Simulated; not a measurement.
Input file:

```yaml
crystal:
  periodic: [false, false, false]
  atoms:
    - {symbol: Sn, position_ang: [0.000000, 0.000000, 0.000000]}
    - {symbol: H, position_ang: [0.000000, 0.000000, 2.268000]}
basis:
  gaussian: {orbitals: def2-TZVPP}
total_charge: 1
magnetization: {spin_polarized: false, initial_magnetization: 2}
correlation: {method: fic_mrcisd_q, electrons: outside_noble_gas, active_space: {window: {electrons: 4, orbitals: 4}}}
```

```sh
$ dft run in.yaml --threads 1 --pin off --events-out ev --progress --plain --max-ram 2393MiB
```

Log:

```
552 factors; integrals over basis functions are off by at most 9.3e-4 eV
mean field evaluation 1: about -5811.3686 eV, gradient 7.4e0 eV
mean field evaluation 2: about -5811.3718 eV, gradient 7.4e0 eV
mean field evaluation 4: about -5811.9378 eV, gradient 1.5e0 eV
mean field evaluation 8: about -5812.0170 eV, gradient 1.4e-1 eV
mean field evaluation 16: about -5812.0172 eV, gradient 6.7e-4 eV
mean field -5812.01719185 eV, -213.5876922737 hartree, gradient 5.3e-6 eV, S^2 2.000000; 4 other end points of the search recorded, 0 dependent functions left out
reference -5812.01719185 eV, -213.5876922737 hartree; 12, 10 occupied and 52, 54 virtual orbitals, 552 factors
state -5812.41184090 eV, -213.6021953586 hartree
contracted CI cycle   1: correlation 0.00000000 eV, 0.0000000000 hartree, residual 6.59e0 eV
contracted CI cycle   2: correlation -1.03242366 eV, -0.0379408698 hartree, residual 1.61e0 eV
contracted CI cycle   3: correlation -1.09698646 eV, -0.0403135087 hartree, residual 5.56e-1 eV
contracted CI cycle   4: correlation -1.10358753 eV, -0.0405560936 hartree, residual 2.01e-1 eV
contracted CI cycle   5: correlation -1.10435385 eV, -0.0405842553 hartree, residual 6.64e-2 eV
contracted CI cycle   6: correlation -1.10443819 eV, -0.0405873548 hartree, residual 1.92e-2 eV
contracted CI cycle   7: correlation -1.10444459 eV, -0.0405875902 hartree, residual 6.08e-3 eV
contracted CI cycle   8: correlation -1.10444518 eV, -0.0405876118 hartree, residual 1.77e-3 eV
contracted CI cycle   9: correlation -1.10444523 eV, -0.0405876135 hartree, residual 4.69e-4 eV
state -5812.41184090 eV, -213.6021953586 hartree; corrected -5813.56001002 eV, -213.6443897959 hartree
Total energy: -5813.56001002 eV, -213.6443897959 hartree
```

For the same geometry and basis full CI lies 7.7 meV higher.

Ran on 1 thread of Arm Neoverse V1, shared host: 3 s wall, 0.12 GiB peak host memory.
